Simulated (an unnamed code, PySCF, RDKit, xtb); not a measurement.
# Solving C4HO−, step by step, part 2 of 2

Task: start from the formula C4HO− (charge -1), draw up candidate structures, narrow them down in stages, and characterise the one that lies lowest at 298.15 K.

xtb, the unnamed code and PySCF; isolated molecules. The steps go on from the part before.

## (11) c415a at MP2/def2-TZVPPD

The input, input.yaml:

```yaml
crystal:
  periodic: [false, false, false]
  atoms:
    - {symbol: C, position_ang: [0.000000, 0.000000, -1.944762]}
    - {symbol: C, position_ang: [0.000000, 0.000000, -0.703605]}
    - {symbol: C, position_ang: [0.000000, 0.000000, 0.643776]}
    - {symbol: C, position_ang: [0.000000, 0.000000, 1.901437]}
    - {symbol: O, position_ang: [0.000000, 0.000000, 3.117670]}
    - {symbol: H, position_ang: [0.000000, 0.000000, -3.014517]}
basis:
  gaussian:
    orbitals: def2-TZVPPD.json
total_charge: -1
correlation:
  method: mp2
  frozen_orbitals: {C: 1, H: 0, O: 1}
```

The basis set def2-TZVPPD is read from a file made from the Basis Set Exchange's data (not shown).

On the command line:

```sh
$ dft run input.yaml --threads 2 --pin off --max-ram 4350MiB --events-out events.jsonl --progress --plain --runs-dir runs
```

Standard output:

```text
Warning: RAYON_NUM_THREADS=2 ignored (pool sized by the plan → 2); use --threads N
Functional definition: HF
  name "HF"
  exchange = exact_x
  correlation = 0
1255 factors; integrals over basis functions are off by at most 1.3e-3 eV
mean field evaluation 1: about -6171.8530 eV, gradient 3.0e1 eV
mean field evaluation 2: about -6172.0397 eV, gradient 3.0e1 eV
mean field evaluation 4: about -6174.4479 eV, gradient 4.7e0 eV
mean field evaluation 8: about -6174.5246 eV, gradient 1.2e-1 eV
mean field -6174.52463881 eV, -226.9095952331 hartree, gradient 1.8e-6 eV, S^2 0.000000; 0 other end points of the search recorded, 1 dependent functions left out; unrestricted orbitals would lower it
mean field evaluation 16: about -6174.4804 eV, gradient 1.3e0 eV
5 core orbitals not correlated: weight in the atoms' cores, before any rotation towards them, 1.000 or more for the frozen orbitals, at most 0.000 for the correlated occupied ones
reference -6174.52463881 eV, -226.9095952331 hartree; 12, 12 occupied and 187, 187 virtual orbitals, 1255 factors
second order -23.25219920 eV of doubles, -0.00000000 eV of singles
Total energy: -6197.77683801 eV, -227.7640977929 hartree
```

It took 4.5 s on 2 threads of Arm Neoverse V1, shared host.

## (12) c557 at CCSD(T)/def2-SVPD

The input, input.yaml:

```yaml
crystal:
  periodic: [false, false, false]
  atoms:
    - {symbol: C, position_ang: [0.505706, 0.985797, -0.773058]}
    - {symbol: C, position_ang: [1.485311, 0.050226, 1.547980]}
    - {symbol: C, position_ang: [-0.632365, 0.578327, -1.323314]}
    - {symbol: C, position_ang: [1.001052, 0.467036, 0.466210]}
    - {symbol: O, position_ang: [-1.649040, 0.204794, -1.801249]}
    - {symbol: H, position_ang: [1.040137, 1.759218, -1.350490]}
basis:
  gaussian:
    orbitals: def2-SVPD
total_charge: -1
correlation:
  method: ccsd_t
  frozen_orbitals: {C: 1, H: 0, O: 1}
```

On the command line:

```sh
$ dft run input.yaml --threads 2 --pin off --max-ram 4350MiB --events-out events.jsonl --progress --plain --runs-dir runs
```

Standard output, shortened:

```text
Warning: RAYON_NUM_THREADS=2 ignored (pool sized by the plan → 2); use --threads N
[... 2 set-up lines as earlier in the session ...]
[...]
1112 factors; integrals over basis functions are off by at most 7.6e-4 eV
[...]
mean field -6166.54072384 eV, -226.6161917697 hartree, gradient 2.4e-6 eV, S^2 0.000000; 0 other end points of the search recorded, 0 dependent functions left out
5 core orbitals not correlated: weight in the atoms' cores, before any rotation towards them, 1.000 or more for the frozen orbitals, at most 0.000 for the correlated occupied ones
reference -6166.54072384 eV, -226.6161917697 hartree; 12, 12 occupied and 94, 94 virtual orbitals, 1112 factors
second order -19.33334501 eV of doubles, -0.00000000 eV of singles
cycle   1  -18.85266162 eV  change    4.8e-1 eV  update   1.4e-1
[...]
cycle  13  -19.68496057 eV  change   -1.9e-6 eV  update   5.9e-6
perturbative correction -1.01724981 eV, -0.0373832408 hartree
Total energy: -6187.24293422 eV, -227.3769839687 hartree
```

It took 10 s on 2 threads of Arm Neoverse V1, shared host; peak memory 0.56 GiB.

For c415a the log finds that unrestricted Hartree-Fock orbitals lie lower, a sign to watch the closed-shell reference there.

## (13) Putting it together

Energies in kcal/mol from c415a; G adds the thermal terms to the CCSD(T)/def2-SVPD + MP2/def2-TZVPPD - MP2/def2-SVPD energy. The columns left of the relaxed level are at the tight-binding geometries.

```
label         SMILES     spin  GFN2-xTB  HF/STO-3G  r2SCAN-D4/def2-SVPD  r2SCAN-D4/def2-SVPD, relaxed  HF/def2-SVPD  MP2/def2-SVPD  CCSD(T)/def2-SVPD + MP2/def2-TZVPPD - MP2/def2-SVPD     G  share at equilibrium     T1
c415a     C#CC#C[O-]  singlet       0.0        0.0                  0.0                           0.0           0.0            0.0                                                  0.0   0.0               100.0 %  0.018
 c557    [C-]#CC=C=O  singlet      39.7       32.8                 38.6                          35.0          23.9           34.6                                                 27.2  26.6               < 0.1 %  0.019
c331a  O=C=C1[C-]=C1  singlet      43.1       42.6                 48.6                          47.5          45.8           52.8                                                 46.3  45.2               < 0.1 %  0.021
```

Lowest found: c415a, `C#CC#C[O-]`, a singlet of point group C∞v. Bond lengths: C1–C2 1.241 Å, C2–C3 1.347 Å, C3–C4 1.258 Å, C4–O5 1.216 Å, C1–H6 1.070 Å. Angles: C1–C2–C3 180.0°, C2–C3–C4 180.0°, C3–C4–O5 180.0°, C2–C1–H6 180.0°.

```xyz
6

C     0.0000    0.0000   -1.9448
C     0.0000    0.0000   -0.7036
C     0.0000    0.0000    0.6438
C     0.0000    0.0000    1.9014
O     0.0000    0.0000    3.1177
H     0.0000    0.0000   -3.0145
```

## (14) Density, orbitals and dipole (PBE0/def2-TZVPD)

The input, input.yaml:

```yaml
crystal:
  periodic: [false, false, false]
  atoms:
    - symbol: C
      position_ang: [0.000000, 0.000000, -1.944762]
    - symbol: C
      position_ang: [0.000000, 0.000000, -0.703605]
    - symbol: C
      position_ang: [0.000000, 0.000000, 0.643776]
    - symbol: C
      position_ang: [0.000000, 0.000000, 1.901437]
    - symbol: O
      position_ang: [0.000000, 0.000000, 3.117670]
    - symbol: H
      position_ang: [0.000000, 0.000000, -3.014517]
basis:
  gaussian: {orbitals: def2-TZVPD}
magnetization: {spin_polarized: false}
output: {forces: true, orbitals: {seedname: orbitals}}
hamiltonian: {xc: {name: PBE0}}
total_charge: -1
```

On the command line:

```sh
$ dft run input.yaml --threads 2 --pin off --max-ram 4350MiB --events-out events.jsonl --progress --plain --runs-dir runs
```

Standard output, shortened:

```text
Warning: RAYON_NUM_THREADS=2 ignored (pool sized by the plan → 2); use --threads N
Functional definition: PBE0
  name "PBE0"
[...]
931 factors; their error is unknown
[...]
mean field -6204.47493252 eV, -228.0102482259 hartree, gradient 2.8e-5 eV, S^2 0.000000; 0 other end points of the search recorded, 1 dependent functions left out
[...]
reference -6204.47496628 eV, -228.0102494667 hartree; 17, 17 occupied and 179, 179 virtual orbitals, 931 factors
Total energy: -6204.47496628 eV, -228.0102494667 hartree
Atom 0 at     0.000000     0.000000    -1.944762 Å, force     0.000000     0.000000     1.096848 eV/Å
Atom 1 at     0.000000     0.000000    -0.703605 Å, force    -0.000000    -0.000000    -1.145466 eV/Å
Atom 2 at     0.000000     0.000000     0.643776 Å, force    -0.000000    -0.000000     0.808561 eV/Å
Atom 3 at     0.000000     0.000000     1.901437 Å, force     0.000000     0.000000    -0.350023 eV/Å
Atom 4 at     0.000000     0.000000     3.117670 Å, force    -0.000000    -0.000000    -0.738473 eV/Å
Atom 5 at     0.000000     0.000000    -3.014517 Å, force    -0.000000    -0.000000     0.328553 eV/Å
Dipole moment:    -0.000000     0.000000    -0.257782 e Å
```

Run time: 4.5 s. Hardware: 2 threads of Arm Neoverse V1, shared host.

## (15) Frequencies after a tight-binding relaxation (GFN2-xTB)

The input, start.xyz:

```xyz
6
c415a
C      0.000000     0.000000    -1.944762
C      0.000000     0.000000    -0.703605
C      0.000000     0.000000     0.643776
C      0.000000     0.000000     1.901437
O      0.000000     0.000000     3.117670
H      0.000000     0.000000    -3.014517
```

On the command line:

```sh
$ xtb start.xyz --gfn 2 --ohess tight --chrg -1
```

Standard output, shortened:

```text
* xtb version 6.7.1
[...]
          :  # basis functions                  21          :
[...]
          :  # electrons                        24          :
[...]
          :  Hamiltonian                  GFN2-xTB          :
[...]
          :  net charge                         -1          :
          :  unpaired electrons                  0          :
[...]
   *** convergence criteria satisfied after 12 iterations ***
[...]
   *** GEOMETRY OPTIMIZATION CONVERGED AFTER 4 ITERATIONS ***
[...]
   *** convergence criteria satisfied after 3 iterations ***
[...]
         ::                     SUMMARY                     ::
         :::::::::::::::::::::::::::::::::::::::::::::::::::::
         :: total energy             -13.222419465449 Eh    ::
         :: gradient norm              0.000446109509 Eh/a0 ::
         :: HOMO-LUMO gap              4.161231592623 eV    ::
         ::.................................................::
         :: SCC energy               -13.517759696663 Eh    ::
         :: -> isotropic ES            0.156710471088 Eh    ::
         :: -> anisotropic ES          0.019388787732 Eh    ::
         :: -> anisotropic XC          0.011067458514 Eh    ::
         :: -> dispersion             -0.003272125654 Eh    ::
         :: repulsion energy           0.295340231213 Eh    ::
         :: add. restraining           0.000000000000 Eh    ::
         :: total charge              -1.000000000000 e     ::
         :::::::::::::::::::::::::::::::::::::::::::::::::::::
[...]
        12        2.0000           -0.1172257              -3.1899 (HOMO)
        13                          0.0356967               0.9714 (LUMO)
[...]
     #   Z          covCN         q      C6AA      α(0)
     1   6          1.910    -0.230    37.920     9.945
     2   6          1.963    -0.046    32.307     9.179
     3   6          1.963    -0.244    38.343    10.000
     4   6          1.838     0.124    28.119     8.567
     5   8          0.856    -0.559    25.142     6.723
     6   1          0.928    -0.044     3.957     3.111
[...]
          | TOTAL ENERGY              -13.222419465447 Eh   |
          | TOTAL ENTHALPY            -13.186805796440 Eh   |
          | TOTAL FREE ENERGY         -13.221319917188 Eh   |
          | GRADIENT NORM               0.000446255217 Eh/α |
[...]
```

## (16) Electronic excitations (TD-B3LYP/def2-SVPD)

An in-house driver calls PySCF's response routines at TD-B3LYP/def2-SVPD; it has no typed input.

Standard output:

```text
coarse grid: 6056 points
cycle   1  E = -227.8603950896  dE =  7.521e-01  |g| = 7.340e-01  |ddm| = 3.894e+01
cycle   2  E = -227.4771200009  dE =  3.833e-01  |g| = 1.535e+00  |ddm| = 4.161e+00
cycle   3  E = -227.9393089444  dE = -4.622e-01  |g| = 3.983e-01  |ddm| = 2.628e+00
cycle   4  E = -227.9803340711  dE = -4.103e-02  |g| = 1.336e-01  |ddm| = 1.310e+00
cycle   5  E = -227.9848535774  dE = -4.520e-03  |g| = 4.490e-02  |ddm| = 4.796e-01
cycle   6  E = -227.9853681360  dE = -5.146e-04  |g| = 1.653e-02  |ddm| = 2.922e-01
cycle   7  E = -227.9854441603  dE = -7.602e-05  |g| = 5.958e-03  |ddm| = 3.645e-02
cycle   8  E = -227.9854524377  dE = -8.277e-06  |g| = 1.587e-03  |ddm| = 2.053e-02
final grid: 61416 points
cycle   9  E = -228.0371686901  dE = -1.077e-05  |g| = 4.628e-03  |ddm| = 5.782e-01
cycle  10  E = -228.0371419516  dE =  2.674e-05  |g| = 1.137e-02  |ddm| = 2.810e-02
cycle  11  E = -228.0371729564  dE = -3.100e-05  |g| = 1.445e-03  |ddm| = 1.827e-02
cycle  12  E = -228.0371735897  dE = -6.333e-07  |g| = 2.600e-04  |ddm| = 6.019e-03
cycle  13  E = -228.0371736033  dE = -1.366e-08  |g| = 8.024e-05  |ddm| = 1.604e-03
cycle  14  E = -228.0371736050  dE = -1.703e-09  |g| = 2.579e-05  |ddm| = 2.929e-04
cycle  15  E = -228.0371736052  dE = -1.472e-10  |g| = 8.321e-06  |ddm| = 8.895e-05
converged SCF energy = -228.0371736052

Static polarisability (au): isotropic 70.232, principal 39.116 39.116 132.464

Singlet excitations
state   eV       nm        f      main configurations
  1   4.0812    303.8   0.00000   H-1->L+2 0.47, H->L+3 0.47
  2   4.0874    303.3   0.00389   H->L 0.72, H-1->L 0.23
  3   4.0874    303.3   0.00389   H-1->L 0.72, H->L 0.23
  4   4.1932    295.7   0.00000   H-1->L+3 0.37, H->L+2 0.37, H-1->L+2 0.12
  5   4.1932    295.7   0.00000   H->L+3 0.37, H-1->L+2 0.37, H-1->L+3 0.12
  6   4.4010    281.7   0.00615   H-1->L+1 0.91
  7   4.4010    281.7   0.00615   H->L+1 0.91
  8   5.3603    231.3   0.00133   H->L+4 0.71, H-1->L+4 0.28

Triplet excitations (Tamm-Dancoff, eV): 3.4794 3.7320 3.7321
```

The roots found:

```
excited state  energy (eV)  strength
            1        4.081    0.0000
            2        4.087    0.0039
            3        4.087    0.0039
            4        4.193    0.0000
            5        4.193    0.0000
            6        4.401    0.0062
            7        4.401    0.0062
            8        5.360    0.0013
```

## (17) NMR shieldings (GIAO PBE0/pcSseg-1)

An in-house driver calls PySCF's response routines at GIAO PBE0/pcSseg-1; it has no typed input.

Standard output:

```text
coarse grid: 6056 points
cycle   1  E = -227.7446160730  dE =  7.961e-01  |g| = 7.128e-01  |ddm| = 2.892e+00
cycle   2  E = -227.5252139625  dE =  2.194e-01  |g| = 1.284e+00  |ddm| = 2.267e+00
cycle   3  E = -227.8256865975  dE = -3.005e-01  |g| = 3.293e-01  |ddm| = 1.647e+00
cycle   4  E = -227.8519582018  dE = -2.627e-02  |g| = 1.089e-01  |ddm| = 3.529e-01
cycle   5  E = -227.8548904477  dE = -2.932e-03  |g| = 3.097e-02  |ddm| = 1.109e-01
cycle   6  E = -227.8551357327  dE = -2.453e-04  |g| = 9.527e-03  |ddm| = 3.594e-02
cycle   7  E = -227.8551585099  dE = -2.278e-05  |g| = 4.538e-03  |ddm| = 1.087e-02
cycle   8  E = -227.8551632533  dE = -4.743e-06  |g| = 1.372e-03  |ddm| = 3.783e-03
final grid: 61416 points
cycle   9  E = -227.8974653422  dE =  6.185e-06  |g| = 1.054e-02  |ddm| = 6.703e-02
cycle  10  E = -227.8973606064  dE =  1.047e-04  |g| = 2.416e-02  |ddm| = 2.916e-02
cycle  11  E = -227.8974863946  dE = -1.258e-04  |g| = 2.204e-03  |ddm| = 2.194e-02
cycle  12  E = -227.8974877671  dE = -1.372e-06  |g| = 4.121e-04  |ddm| = 2.035e-03
cycle  13  E = -227.8974877993  dE = -3.223e-08  |g| = 1.038e-04  |ddm| = 3.923e-04
cycle  14  E = -227.8974878016  dE = -2.304e-09  |g| = 6.220e-05  |ddm| = 1.349e-04
cycle  15  E = -227.8974878027  dE = -1.063e-09  |g| = 9.145e-06  |ddm| = 5.266e-05
cycle  16  E = -227.8974878027  dE = -2.285e-11  |g| = 2.846e-06  |ddm| = 1.086e-05
converged SCF energy = -227.8974878027

GIAO shielding tensors (ppm)
atom      isotropic    diamagn.    paramagn.     s11        s22        s33       span
  0 C      153.957     262.552    -108.595     89.072     89.072    283.725    194.653
  1 C       98.392     248.508    -150.116      3.216      3.216    288.744    285.528
  2 C      192.972     253.415     -60.442    143.299    143.299    292.318    149.019
  3 C       74.451     264.766    -190.315    -32.913    -32.913    289.179    322.093
  4 O      227.012     406.069    -179.058    131.597    131.597    417.840    286.243
  5 H       31.520      34.145      -2.625     25.605     25.605     43.350     17.745
```

Isotropic shieldings, averaged over atoms that the bond graph makes equivalent (absolute, not shifts):

```
atoms  shielding (ppm)
   C1            154.0
   C2             98.4
   C3            193.0
   C4             74.5
   O5            227.0
   H6            31.52
```

## (18) One electron fewer at the same geometry (PBE0/def2-TZVPD)

The input, input.yaml:

```yaml
crystal:
  periodic: [false, false, false]
  atoms:
    - {symbol: C, position_ang: [0.000000, 0.000000, -1.944762]}
    - {symbol: C, position_ang: [0.000000, 0.000000, -0.703605]}
    - {symbol: C, position_ang: [0.000000, 0.000000, 0.643776]}
    - {symbol: C, position_ang: [0.000000, 0.000000, 1.901437]}
    - {symbol: O, position_ang: [0.000000, 0.000000, 3.117670]}
    - {symbol: H, position_ang: [0.000000, 0.000000, -3.014517]}
basis:
  gaussian:
    orbitals: def2-TZVPD
magnetization:
  spin_polarized: true
  initial_magnetization: 1
hamiltonian:
  xc: pbe0
```

On the command line:

```sh
$ dft run input.yaml --threads 2 --pin off --max-ram 4350MiB --events-out events.jsonl --progress --plain --runs-dir runs
```

Standard output:

```text
Warning: RAYON_NUM_THREADS=2 ignored (pool sized by the plan → 2); use --threads N
[... 2 set-up lines as earlier in the session ...]
  parameter a = 0.25
  parameter kappa = 0.804
  parameter beta = 0.06672455060314922
  exchange = (1 - a)*pbe_x(kappa = kappa, mu = beta*pi^2/3) + a*exact_x
  correlation = pbe_c(beta = beta)
931 factors; their error is unknown
mean field evaluation 1: about -6197.5422 eV, gradient 3.1e1 eV
mean field evaluation 2: about -6197.4450 eV, gradient 3.3e1 eV
mean field evaluation 4: about -6201.7383 eV, gradient 2.1e0 eV
mean field evaluation 8: about -6201.7662 eV, gradient 1.7e-1 eV
mean field evaluation 16: about -6201.7900 eV, gradient 5.2e-3 eV
mean field -6201.78999478 eV, -227.9115785838 hartree, gradient 2.4e-5 eV, S^2 0.778424; 0 other end points of the search recorded, 1 dependent functions left out
reference -6201.79002998 eV, -227.9115798776 hartree; 17, 16 occupied and 179, 180 virtual orbitals, 931 factors
Total energy: -6201.79002998 eV, -227.9115798776 hartree
```

It took 6.9 s on 2 threads of Arm Neoverse V1, shared host.

Difference from the parent: 2.68 eV.

## (19) The triplet at the same geometry (PBE0/def2-TZVPD)

input.yaml: that of step 18 with these lines changed.

```diff
@@ -12,5 +12,6 @@
     orbitals: def2-TZVPD
+total_charge: -1
 magnetization:
   spin_polarized: true
-  initial_magnetization: 1
+  initial_magnetization: 2
 hamiltonian:
```

On the command line:

```sh
$ dft run input.yaml --threads 2 --pin off --max-ram 4350MiB --events-out events.jsonl --progress --plain --runs-dir runs
```

Standard output, shortened:

```text
Warning: RAYON_NUM_THREADS=2 ignored (pool sized by the plan → 2); use --threads N
[... 2 set-up lines as earlier in the session ...]
[...]
931 factors; their error is unknown
[...]
mean field -6200.92820401 eV, -227.8799083572 hartree, gradient 9.3e-6 eV, S^2 2.008498; 15 other end points of the search recorded, 1 dependent functions left out
reference -6200.92823733 eV, -227.8799095819 hartree; 18, 16 occupied and 178, 180 virtual orbitals, 931 factors
Total energy: -6200.92823733 eV, -227.8799095819 hartree
```

Run time: 2.8 min. Hardware: 2 threads of Arm Neoverse V1, shared host; peak memory 0.71 GiB.

It lies 3.55 eV above the singlet.

## (20) Stability of the closed-shell solution (PBE0/def2-SVP)

The input, geometry.xyz:

```xyz
6
C4HO
C      0.000000     0.000000    -1.944762
C      0.000000     0.000000    -0.703605
C      0.000000     0.000000     0.643776
C      0.000000     0.000000     1.901437
O      0.000000     0.000000     3.117670
H      0.000000     0.000000    -3.014517
```

The input, run.py:

```python
from pyscf import gto, dft

system = gto.M(
    atom='geometry.xyz',
    basis='def2-svp',
    charge=-1,
    verbose=3,
    max_memory=3100,
)

mf = dft.RKS(system, xc='pbe0')
mf = mf.density_fit(auxbasis='def2-universal-jkfit')
mf.max_cycle = 100
mf.grids.level = 3
mf.kernel()
if not mf.converged:
    mf = mf.newton().run(mf.mo_coeff, mf.mo_occ)

e_tot = mf.e_tot
print(f'total energy: {e_tot:.8f} hartree')
mo_i, mo_e, stable_i, stable_e = mf.stability(internal=True, external=True, return_status=True)
print('stable: internal', stable_i, 'external', stable_e)
```

On the command line:

```sh
$ OMP_NUM_THREADS=2 python run.py
```

Standard output:

```text
converged SCF energy = -227.746134564552
total energy: -227.74613456 hartree
<class 'pyscf.df.df_jk.DFRKS'> wavefunction is stable in the internal stability analysis
<class 'pyscf.df.df_jk.DFRKS'> wavefunction is stable in the real -> complex stability analysis
<class 'pyscf.df.df_jk.DFRKS'> wavefunction is stable in the RHF/RKS -> UHF/UKS stability analysis
stable: internal True external True
```

## (21) Results

This closing draws on all 2 parts.

| quantity | value |
| --- | --- |
| lowest structure found | C#CC#C[O-], singlet, C∞v |
| next finalist | [C-]#CC=C=O, singlet, 26.6 kcal/mol higher in G |
| share at equilibrium, among the finalists | 100.0 % |
| funnel | 32 starts, 18 minima at GFN2-xTB, 7 screening runs, 1 rescued, 3 relaxed, 3 ranked |
| harmonic wavenumbers, lowest and highest (r2SCAN-D4/def2-SVPD) | 107 and 3476 cm⁻¹ |
| rotational constants, same geometry | 0.07251 cm⁻¹ |
| HOMO energy (PBE0/def2-TZVPD) | -0.71 eV |
| LUMO energy (PBE0/def2-TZVPD) | 3.99 eV |
| HOMO–LUMO gap (to an unbound level, set by the basis) (PBE0/def2-TZVPD) | 4.70 eV |
| lowest excitation (TD-B3LYP/def2-SVPD) | 4.08 eV (f = 0.000) |
| lowest triplet excitation, same level, Tamm-Dancoff | 3.48 eV |
| vertical detachment energy | 2.68 eV |
| vertical triplet less singlet | +3.55 eV |

In words: The search ends on `C#CC#C[O-]`. The margin of 26.6 kcal/mol over the next finalist is beyond the usual error of the last level; it says nothing of structures that weren't ranked. GFN2-xTB, HF/STO-3G, r2SCAN-D4/def2-SVPD, r2SCAN-D4/def2-SVPD, relaxed, HF/def2-SVPD and MP2/def2-SVPD already put its bonding pattern lowest among the structures in one piece. A large T1 diagnostic among the finalists warns that one reference determinant may not suffice. It concerns: the finalist O=C=C1[C-]=C1 (singlet). In an anion, excitations above the detachment energy lie in the continuum and hang on the basis, so they needn't be bound states. The search is not exhaustive (a finite list of starts, one conformer a finalist), so a lower isomer can't be ruled out. Patterns outside the rules of the enumeration were met only by chance.
